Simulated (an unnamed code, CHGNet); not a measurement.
**Equilibrium volume per atom of 1T (CdI2-type) SnSe2 at several levels of theory**

No measured value is used here.

| level (code) | value (Å³/atom) |
|---|---|
| CHGNet 0.3.0 | 30.74 |
| LDA (unnamed code) | (withheld) |
| PBE (unnamed code) | 30.40 |
| PBE+SOC (unnamed code) | 30.32 |
| PBEsol (unnamed code) | (withheld) |
| PBE-D3(BJ) (unnamed code) | 25.57 |
| r²SCAN (unnamed code) | 27.80 |
| r²SCAN-D4 (unnamed code) | (withheld) |
| PBE0-D4 (unnamed code) | 25.15 |

**Question.** Complete the blanks.

**Answer.** 
- LDA (unnamed code), value (Å³/atom): 24.57
- PBEsol (unnamed code), value (Å³/atom): 25.90
- r²SCAN-D4 (unnamed code), value (Å³/atom): 26.59

CHGNet 0.3.0: the layers lie far apart, much as under PBE, which its training data come from. LDA: LDA has no dispersion term either, though it tends to give short spacings of layers, chains or molecules. PBE, PBE+SOC, r²SCAN: for a layered or molecular solid the relaxed cell lies over 5 % above the published volume, where the minimum can be shallow. PBE, PBE+SOC, PBEsol, r²SCAN: the cell comes from a level without a dispersion term, which matters for the spacing of layers, chains or molecules. PBE and PBE+SOC: a fit of PBE's pressures instead of its energies gives 30.22 Å³/atom, so the small difference between these two levels is within the uncertainty of the fits. Cutoffs and k meshes differ between the levels. The unnamed code's density-functional and Hartree–Fock values are scalar-relativistic unless marked +SOC, with PAW data made under PBE.

Machine-learned potentials (CHGNet 0.3.0) are trained on DFT data: a solid inside that data is no test of them.
